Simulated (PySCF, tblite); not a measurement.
Isomers of C4H5OP. Level: GFN2-xTB in tblite, geometry and Hessian alike; calculated harmonic values, unscaled, isolated species. Errors from tens to a few hundred cm⁻¹ against measured bands are possible. Modes of hydrogen on phosphorus can be 10 to 20 % off. One conformer each.

Electronic energies: PBE0/pcSseg-1 single points on the GFN2-xTB geometries (PySCF, gas phase).

```
     SMILES  electronic energy, lowest = 0 (kcal/mol)
   Pc1ccoc1                                      11.2
 O=C=PC1CC1                                      23.8
   Cc1cocp1                                       3.1
  C=CCP=C=O                                      22.4
C=C(C)P=C=O                                      18.1
   Cc1occp1                                       0.1
   Cc1cpco1                                       0.0
```

Question: How do GFN2-xTB zero-point energies change the relative energies?

Answer: 
```json
{"SMILES": "Cc1cpco1", "ZPE (kcal/mol)": "50.2", "of it from modes above 1550 cm⁻¹": "22.0", "electronic (kcal/mol)": "0.0", "with ZPE, lowest = 0 (kcal/mol)": "0.0", "lowest mode (cm⁻¹)": "51", "rings": "1"}
{"SMILES": "Cc1occp1", "ZPE (kcal/mol)": "50.2", "of it from modes above 1550 cm⁻¹": "21.9", "electronic (kcal/mol)": "0.1", "with ZPE, lowest = 0 (kcal/mol)": "0.1", "lowest mode (cm⁻¹)": "97", "rings": "1"}
{"SMILES": "Cc1cocp1", "ZPE (kcal/mol)": "50.3", "of it from modes above 1550 cm⁻¹": "24.1", "electronic (kcal/mol)": "3.1", "with ZPE, lowest = 0 (kcal/mol)": "3.2", "lowest mode (cm⁻¹)": "56", "rings": "1"}
{"SMILES": "Pc1ccoc1", "ZPE (kcal/mol)": "47.6", "of it from modes above 1550 cm⁻¹": "22.4", "electronic (kcal/mol)": "11.2", "with ZPE, lowest = 0 (kcal/mol)": "8.5", "lowest mode (cm⁻¹)": "88", "rings": "1"}
{"SMILES": "C=C(C)P=C=O", "ZPE (kcal/mol)": "48.7", "of it from modes above 1550 cm⁻¹": "27.1", "electronic (kcal/mol)": "18.1", "with ZPE, lowest = 0 (kcal/mol)": "16.6", "lowest mode (cm⁻¹)": "33", "rings": "0"}
{"SMILES": "C=CCP=C=O", "ZPE (kcal/mol)": "48.6", "of it from modes above 1550 cm⁻¹": "27.1", "electronic (kcal/mol)": "22.4", "with ZPE, lowest = 0 (kcal/mol)": "20.9", "lowest mode (cm⁻¹)": "33", "rings": "0"}
{"SMILES": "O=C=PC1CC1", "ZPE (kcal/mol)": "49.7", "of it from modes above 1550 cm⁻¹": "24.9", "electronic (kcal/mol)": "23.8", "with ZPE, lowest = 0 (kcal/mol)": "23.3", "lowest mode (cm⁻¹)": "19", "rings": "1"}
```

The zero-point energies span 2.7 kcal/mol, from `Pc1ccoc1` to `Cc1cocp1`. The order is unchanged.

Question: And how do the electronic energies of GFN2-xTB itself compare?

Answer: `Cc1cpco1` 0.0; `Cc1occp1` 0.7; `Cc1cocp1` 2.0; `Pc1ccoc1` 4.2; `C=C(C)P=C=O` 36.0; `C=CCP=C=O` 40.5; `O=C=PC1CC1` 35.7 kcal/mol, lowest = 0. Against the energies above, taken from the same isomer `Cc1cpco1`, the largest difference is 18.1 kcal/mol.

Question: What do entropy and thermal enthalpy add at 298.15 K and 1 bar (rigid rotor, harmonic oscillator, one conformer each)?

Answer: 
| SMILES | point group | symmetry number | S (cal/(mol K)) | H − H(0) (kcal/mol) | ZPE + H − H(0) − TS (kcal/mol) |
| --- | --- | --- | --- | --- | --- |
| Cc1cpco1 | Cs | 1 | 78.1 | 4.30 | 31.2 |
| Cc1occp1 | Cs | 1 | 76.9 | 4.25 | 31.5 |
| Cc1cocp1 | Cs | 1 | 78.0 | 4.29 | 31.3 |
| Pc1ccoc1 | C1 | 1 | 77.7 | 4.29 | 28.7 |
| C=C(C)P=C=O | Cs | 1 | 85.4 | 5.18 | 28.4 |
| C=CCP=C=O | C1 | 1 | 86.5 | 5.15 | 28.0 |

Not tabulated: `O=C=PC1CC1` (lowest mode only 19 cm⁻¹).

Wall time of the runs with 11 atoms in the input, where recorded: PBE0/pcSseg-1 NMR shielding in PySCF (7 runs), 11 to 37 s each. They ran on one thread of Arm Neoverse N1 or Arm Neoverse V1 (where recorded). Each time covers all that its run computed. Some hosts were shared with other jobs.
